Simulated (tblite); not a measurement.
Compound: C3H2N (doublet state).
SMILES: `C#CC=[N]`

Level: GFN2-xTB in tblite, geometry and Hessian alike; calculated harmonic values, unscaled, isolated species. The method is semi-empirical: single wavenumbers can be off by several per cent or more. Open shells enter through the occupations alone, without spin polarisation, and single modes of such species can be off by tens of per cent.

Harmonic wavenumbers (cm⁻¹): 182.7, 270.8, 469.6, 630.9, 644.7, 787.0, 934.1, 1106.9, 1776.4, 2239.7, 2729.8, 3381.8.

A = 73773, B = 5044, C = 4721 MHz; mass 52.019 u (most abundant isotopes); point group Cs, symmetry number 1; spin multiplicity 2.

Task: Zero-point energy?

Result: ½Σν̃ = 7577 cm⁻¹ = 21.66 kcal/mol.

Task: Entropy at 298.15 K, 1 bar (ideal gas, RRHO, classical rotation)?

Result: Translation 37.80, rotation 22.73, vibration 5.81, spin (R ln 2) 1.38: S = 67.7 cal/(mol K).

Task: And Cp and H(298.15 K) − H(0)?

Result: Cp = 16.20 cal/(mol K), of which vibrations give 8.25 (their classical limit is 12 R = 23.8); H(298.15 K) − H(0) = 3.46 kcal/mol without the zero-point energy, 1.09 from vibrations.

Task: Which modes carry the vibrational entropy at 298.15 K?

Result: 182.7 cm⁻¹: 2.30; 270.8 cm⁻¹: 1.59; 469.6 cm⁻¹: 0.74; 630.9 cm⁻¹: 0.40; 644.7 cm⁻¹: 0.38; 787.0 cm⁻¹: 0.22 cal/(mol K); the other 6 give 0.19 together.

Task: What must be added to the electronic energy to get the Gibbs energy at 298.15 K and 1 bar?

Result: ZPE + [H(298.15 K) − H(0)] − T·S = 21.66 + 3.46 − 20.19 = 4.93 kcal/mol.

Task: How do the functions run with temperature in this model?

Result: 
```
T (K)  S (cal/(mol K))  Cp (cal/(mol K))  H − H(0) (kcal/mol)  G − H(0) (kcal/mol)  ln q(vib)
  100             54.0               9.9                 0.85                -4.55       0.10
  200             61.9              13.2                 2.01               -10.37       0.53
  300             67.8              16.2                 3.49               -16.86       1.10
  500             77.2              20.4                 7.18               -31.40       2.39
  800             87.6              24.0                13.89               -56.20       4.25
 1000             93.2              25.7                18.87               -74.29       5.39
```

q(vib) and H(0) count from the zero-point level.

Hindered rotation and anharmonicity are outside this model.

Run time: the GFN2-xTB harmonic vibrations run behind this (6 atoms in its input) needed 0.04 s of wall time on one thread of Arm Neoverse V2. The host was shared, so the time is rough.
